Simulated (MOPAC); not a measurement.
# C3H6O (propen-2-ol): PM3 (COSMO ethanol, electric field (1, 0, -0.5) V/angstrom)

Aim: the energy difference between two shapes of C3H6O (propen-2-ol) at PM3 (COSMO ethanol, electric field (1, 0, -0.5) V/angstrom), from 2 runs. Input form: an ASE script.

The results are computed with MOPAC 23.2.5.

3 further runs of the same task are left out: 2 that didn't finish, 1 set aside as unsound or not needed.

## (1) The system as given

C3H6O: 10 atoms, total charge 0, spin state singlet. As SMILES, `C=C(C)O`. The coordinates come from a GFN2-xTB relaxation. This is one conformer, not always the lowest.

Bond lengths: C1–C2 1.325 Å, C2–C3 1.496 Å, C2–O4 1.364 Å, C1–H5 1.078 Å, C1–H6 1.072 Å, C3–H7 1.088 Å, C3–H8 1.088 Å, C3–H9 1.085 Å, O4–H10 0.964 Å. Some angles: C1–C2–C3 124.8°, C1–C2–O4 123.3°, C3–C2–O4 111.9°, C2–C1–H5 122.0°, C2–C1–H6 121.3°, C2–C3–H7 109.6°, C2–C3–H8 109.6°, C2–C3–H9 110.8°, C2–O4–H10 109.8°, H5–C1–H6 116.8°.

## (2) Energy and forces at PM3 (COSMO ethanol, electric field (1, 0, -0.5) V/angstrom)

File mol.xyz:

```xyz
10

C     -0.425420     1.274510    -0.015260
C      0.077460     0.071880    -0.254990
C      0.075980    -1.063110     0.719850
O      0.661520    -0.273640    -1.438390
H     -0.400130     2.060460    -0.752050
H     -0.879340     1.510660     0.927140
H     -0.471850    -1.904150     0.299130
H      1.098260    -1.390170     0.899780
H     -0.381020    -0.764490     1.657210
H      0.644530     0.478040    -2.042430
```

File calc.py:

```python
from ase.calculators.mopac import MOPAC
from ase.io import read

atoms = read("mol.xyz")
mopac = MOPAC(label="job", method="PM3", task="1SCF GRADIENTS RELSCF=10 EPS=24.9 FIELD=(1.0,0,-0.5) PRECISE AUX(PRECISION=6) THREADS=1")
atoms.calc = mopac
e = atoms.get_potential_energy()
print("energy / eV: %.6f" % e)
print("forces (eV/A):")
for sym, f in zip(atoms.get_chemical_symbols(), atoms.get_forces()):
    print(f"{sym:2s} {f[0]:10.5f} {f[1]:10.5f} {f[2]:10.5f}")
homo, lumo = mopac.get_homo_lumo_levels()
print(f"HOMO {homo:.3f} eV, LUMO {lumo:.3f} eV, gap {lumo - homo:.3f} eV")
print("heat of formation (kcal/mol): %.4f" % (mopac.get_final_heat_of_formation() / 0.0433641153))
```

The run is started by

```sh
$ export ASE_MOPAC_COMMAND="mopac PREFIX.mop > /dev/null 2>&1"
$ python calc.py
```

Log:

```text
energy / eV: -2.046071
forces (eV/A):
C     0.22057    0.40506   -0.13462
C    -0.21203   -0.48087    0.89663
C     0.16360    0.33994   -0.77037
O     0.98704    0.10785   -1.60038
H    -0.18936    0.32491   -0.16493
H    -0.41270    0.21343    0.49082
H    -0.29620   -0.31740    0.04146
H     0.34100   -0.14769    0.19625
H    -0.26296    0.04299    0.44176
H    -0.33896   -0.48822    0.60338
HOMO -9.724 eV, LUMO 1.154 eV, gap 10.877 eV
heat of formation (kcal/mol): -47.1835
```

The calculator wrote job.mop:

```
PM3 1SCF GRADIENTS RELSCF=10 EPS=24.9 FIELD=(1.0,0,-0.5) PRECISE AUX(PRECISION=6) THREADS=1 DISP RELSCF=0.0001 
Title: ASE calculation

 C  -0.42542 1 1.27451 1 -0.01526 1
 C  0.07746 1 0.07188 1 -0.25499 1
 C  0.07598 1 -1.06311 1 0.71985 1
 O  0.66152 1 -0.27364 1 -1.43839 1
 H  -0.40013 1 2.06046 1 -0.75205 1
 H  -0.87934 1 1.51066 1 0.92714 1
 H  -0.47185 1 -1.90415 1 0.29913 1
 H  1.09826 1 -1.39017 1 0.89978 1
 H  -0.38102 1 -0.76449 1 1.65721 1
 H  0.64453 1 0.47804 1 -2.04243 1
```

Wall time 1 s (1 thread of Arm Neoverse N1, shared host).

## (3) The distorted shape at the same level

File mol.xyz:

```xyz
10

C     -0.426474     1.315023     0.006722
C      0.078866     0.064823    -0.274697
C      0.094502    -1.045262     0.735105
O      0.657650    -0.228975    -1.442381
H     -0.398002     2.074966    -0.698805
H     -0.898805     1.504558     0.936696
H     -0.449873    -1.918446     0.293482
H      1.127175    -1.413427     0.897964
H     -0.420729    -0.770092     1.654217
H      0.645506     0.487039    -2.066828
```

File mopac_ase.py:

```python
from ase.calculators.mopac import MOPAC
from ase.io import read

atoms = read("mol.xyz")
calc = MOPAC(label="job", method="PM3", task="1SCF GRADIENTS EPS=24.9 RELSCF=10 PRECISE FIELD=(1.0,0,-0.5) AUX(PRECISION=6) THREADS=1")
atoms.calc = calc
epot = atoms.get_potential_energy()
print("energy / eV: %.6f" % epot)
homo, lumo = calc.get_homo_lumo_levels()
print(f"HOMO {homo:.3f} eV, LUMO {lumo:.3f} eV, gap {lumo - homo:.3f} eV")
```

The run is started by

```sh
$ export ASE_MOPAC_COMMAND="mopac PREFIX.mop > /dev/null 2>&1"
$ python mopac_ase.py
```

Log:

```text
energy / eV: -1.853949
HOMO -9.356 eV, LUMO 0.981 eV, gap 10.337 eV
```

The calculator wrote job.mop:

```
PM3 1SCF GRADIENTS EPS=24.9 RELSCF=10 PRECISE FIELD=(1.0,0,-0.5) AUX(PRECISION=6) THREADS=1 DISP RELSCF=0.0001 
Title: ASE calculation

 C  -0.426474 1 1.315023 1 0.006722 1
 C  0.078866 1 0.064823 1 -0.274697 1
 C  0.094502 1 -1.045262 1 0.735105 1
 O  0.65765 1 -0.228975 1 -1.442381 1
 H  -0.398002 1 2.074966 1 -0.698805 1
 H  -0.898805 1 1.504558 1 0.936696 1
 H  -0.449873 1 -1.918446 1 0.293482 1
 H  1.127175 1 -1.413427 1 0.897964 1
 H  -0.420729 1 -0.770092 1 1.654217 1
 H  0.645506 1 0.487039 1 -2.066828 1
```

Run time: 0.99 s. Hardware: 1 thread of Arm Neoverse N1, shared host.

## (4) Outcome

Level: PM3 (COSMO ethanol, electric field (1, 0, -0.5) V/angstrom).

```
                                                  quantity           value
                                 first shape: total energy    -27.26389 Eh
                                first shape: dipole moment          2.28 D
                                first shape: HOMO–LUMO gap        10.88 eV
    first shape: heat of formation at this unrelaxed shape  -47.2 kcal/mol
                     first shape: largest force on an atom      1.883 eV/Å
                             distorted shape: total energy    -27.25683 Eh
                            distorted shape: dipole moment          2.03 D
                            distorted shape: HOMO–LUMO gap        10.34 eV
distorted shape: heat of formation at this unrelaxed shape  -42.8 kcal/mol
                 distorted shape: largest force on an atom      4.536 eV/Å
                    energy change with the atoms displaced        0.192 eV
```

With the atoms displaced the energy rises by 0.19 eV (4.4 kcal/mol). The first shape isn't relaxed at this level, so the change isn't measured from a minimum. The largest force (first shape) is 1.88 eV/Å: the shape isn't a stationary point for this species at this level.
